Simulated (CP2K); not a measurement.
# C2H7Al (SMILES [CH3][AlH][CH3]) at GFN1-xTB

Aim: the energy change on altering one bond length of C2H7Al at GFN1-xTB, from 2 runs. 

Program for the calculation: CP2K 2026.2.

2 further runs of the same task are left out: 2 set aside as unsound or not needed.

## Step 1: Starting point

C2H7Al has 10 atoms, charge 0, and is taken as a singlet. As SMILES, `[CH3][AlH][CH3]`. Geometry: relaxed at PBE0-D4/def2-TZVP.

Bond lengths: C1–Al2 1.954 Å, Al2–C3 1.954 Å, C1–H4 1.095 Å, C1–H5 1.092 Å, C1–H6 1.096 Å, Al2–H7 1.595 Å, C3–H8 1.093 Å, C3–H9 1.095 Å, C3–H10 1.096 Å. Some angles: C1–Al2–C3 121.2°, C1–Al2–H7 120.2°, C3–Al2–H7 118.5°, Al2–C1–H4 111.1°, Al2–C1–H5 113.4°, Al2–C1–H6 110.4°, Al2–C3–H8 113.4°, Al2–C3–H9 111.0°, Al2–C3–H10 110.5°, H4–C1–H5 108.0°.

## Step 2: The energy at GFN1-xTB

Contents of molecule.inp:

```
&GLOBAL
   PROJECT_NAME molecule
   RUN_TYPE ENERGY
   PRINT_LEVEL MEDIUM
&END

&FORCE_EVAL
   METHOD Quickstep
   &DFT
      &QS
         METHOD XTB
         EPS_DEFAULT 1.0E-10
         &XTB
            GFN_TYPE TBLITE
            &TBLITE
               METHOD GFN1
            &END
            CHECK_ATOMIC_CHARGES F
         &END
      &END
      &POISSON
         PERIODIC NONE
         POISSON_SOLVER ANALYTIC
      &END
      # self-consistent field
      &SCF
         SCF_GUESS ATOMIC
         EPS_SCF 1.0E-06
         MAX_SCF 150
         ADDED_MOS 2
         &DIAGONALIZATION
            ALGORITHM STANDARD
         &END
         &MIXING
            METHOD DIRECT_P_MIXING
            ALPHA 0.4
         &END
         &SMEAR ON
            METHOD FERMI_DIRAC
            ELECTRONIC_TEMPERATURE [K] 300
         &END
      &END
      # extra output
      &PRINT
         &MOMENTS
            PERIODIC F
            REFERENCE COM
            MAX_MOMENT 1
         &END
         &MO ON
            ENERGIES T
            OCCUPATION_NUMBERS T
            NDIGITS 6
            &EACH
               QS_SCF 0
            &END
            ADD_LAST NUMERIC
         &END
         &HIRSHFELD OFF
         &END
      &END
   &END
   &SUBSYS
      &CELL
         ABC 19.8 19.7 19.6
         PERIODIC NONE
      &END
      &COORD
         C     -1.219100     0.923600    -0.783300
         Al     0.496800     0.021800    -0.536400
         C      0.903900    -0.949000     1.109700
         H     -2.054000     0.233200    -0.621200
         H     -1.337000     1.368500    -1.773800
         H     -1.340300     1.723700    -0.043600
         H      1.605700     0.078800    -1.681200
         H      0.069000    -0.980000     1.814000
         H      1.201900    -1.980900     0.894300
         H      1.756300    -0.490900     1.624500
      &END
      &TOPOLOGY
         &CENTER_COORDINATES
         &END
      &END
   &END
&END
```

Command:

```sh
$ OMP_NUM_THREADS=1 cp2k.psmp -i molecule.inp > molecule.out 2>&1
```

Output:

```text
CP2K| version string:                                       CP2K version 2026.2
[...]
 GLOBAL| Method name                                                        CP2K
[...]
 GLOBAL| Run type                                                         ENERGY
[...]
                             - Atoms:                                         10
[...]
                             - Spherical basis functions:                     31
[...]
 Number of electrons:                                                         18
[...]
  *** SCF run converged in    10 steps ***
[...]
  Fermi energy:                                                -0.23516846010474
[...]
 TB_DIPOLE| Moment [Debye]         -0.45751216      -0.01227857       0.46714234
 TB_DIPOLE| Derivative [a.u.]       0.00000000       0.00000000       0.00000000
[...]
 ENERGY| Total FORCE_EVAL ( QS ) energy [hartree]             -9.250001620570892
[...]
```

It took 0.22 s on 1 thread of Arm Neoverse V2, shared host.

## Step 3: The distorted shape at the same level

Contents of molecule.inp:

```
&GLOBAL
 PROJECT molecule
 RUN_TYPE ENERGY
 PRINT_LEVEL MEDIUM
&END GLOBAL

&FORCE_EVAL
 METHOD QUICKSTEP
 &DFT
  &QS
   METHOD XTB
   EPS_DEFAULT 1.0E-10
   &XTB
    GFN_TYPE TBLITE
    &TBLITE
     METHOD GFN1
    &END TBLITE
    CHECK_ATOMIC_CHARGES F
   &END XTB
  &END QS
  &POISSON
   PERIODIC NONE
   POISSON_SOLVER ANALYTIC
  &END POISSON
  &SCF
   SCF_GUESS ATOMIC
   EPS_SCF 1.0E-06
   MAX_SCF 150
   ADDED_MOS 2
   &DIAGONALIZATION
    ALGORITHM STANDARD
   &END DIAGONALIZATION
   &MIXING
    METHOD DIRECT_P_MIXING
    ALPHA 0.4
   &END MIXING
   &SMEAR ON
    METHOD FERMI_DIRAC
    ELECTRONIC_TEMPERATURE [K] 300
   &END SMEAR
  &END SCF
  &PRINT
   &MOMENTS
    PERIODIC F
    REFERENCE COM
    MAX_MOMENT 1
   &END MOMENTS
   &MO ON
    ENERGIES T
    OCCUPATION_NUMBERS T
    NDIGITS 6
    &EACH
     QS_SCF 0
    &END EACH
    ADD_LAST NUMERIC
   &END MO
   &HIRSHFELD OFF
   &END HIRSHFELD
  &END PRINT
 &END DFT
 &SUBSYS
  &CELL
   ABC 19.8 19.9 19.6
   PERIODIC NONE
  &END CELL
  &COORD
   C     -1.263808     1.078412    -0.750984
   Al     0.452092     0.176612    -0.504084
   C      0.859192    -0.794188     1.142016
   H     -2.098708     0.388012    -0.588884
   H     -1.381708     1.523312    -1.741484
   H     -1.385008     1.878512    -0.011284
   H      1.560992     0.233612    -1.648884
   H      0.024292    -0.825188     1.846316
   H      1.201900    -1.980900     0.894300
   H      1.711592    -0.336088     1.656816
  &END COORD
  &TOPOLOGY
   &CENTER_COORDINATES
   &END CENTER_COORDINATES
  &END TOPOLOGY
 &END SUBSYS
&END FORCE_EVAL
```

Command:

```sh
$ OMP_NUM_THREADS=1 cp2k.psmp molecule.inp > molecule.out
```

Output:

```text
CP2K| version string:                                       CP2K version 2026.2
[...]
 GLOBAL| Method name                                                        CP2K
[...]
 GLOBAL| Run type                                                         ENERGY
[...]
                             - Atoms:                                         10
[...]
                             - Spherical basis functions:                     31
[...]
 Number of electrons:                                                         18
[...]
  *** SCF run converged in    11 steps ***
[...]
  Fermi energy:                                                -0.23582478389654
[...]
 TB_DIPOLE| Moment [Debye]         -0.46955122       0.02225631       0.51021093
 TB_DIPOLE| Derivative [a.u.]       0.00000000       0.00000000       0.00000000
[...]
 ENERGY| Total FORCE_EVAL ( QS ) energy [hartree]             -9.239481701019161
[...]
```

Wall time 0.22 s (1 thread of Arm Neoverse V2, shared host).

## Step 4: Outcome

Level: GFN1-xTB.

```
                                                         quantity         value
                                        first shape: total energy   -9.25000 Eh
           first shape: dipole moment (from atomic charges alone)        0.65 D
                                         first shape: HOMO energy     -11.10 eV
                                         first shape: LUMO energy      -5.50 eV
                                       first shape: HOMO–LUMO gap       5.59 eV
                                   first shape: dispersion energy  -5.91 kJ/mol
                                    distorted shape: total energy   -9.23948 Eh
       distorted shape: dipole moment (from atomic charges alone)        0.69 D
                                     distorted shape: HOMO energy     -11.13 eV
                                     distorted shape: LUMO energy      -5.52 eV
                                   distorted shape: HOMO–LUMO gap       5.60 eV
                               distorted shape: dispersion energy  -5.91 kJ/mol
energy change with the C3–H9 bond stretched from 1.095 to 1.260 Å      0.286 eV
```

In words: With the C3–H9 bond stretched from 1.095 to 1.260 Å the energy rises by 0.29 eV (27.6 kJ/mol). The first shape isn't relaxed at this level, so the change isn't measured from a minimum. The dipole (first shape) comes from point charges on the atoms alone, without atomic dipoles, so it is partial. The dipole (distorted shape) comes from point charges on the atoms alone, without atomic dipoles, so it is partial.
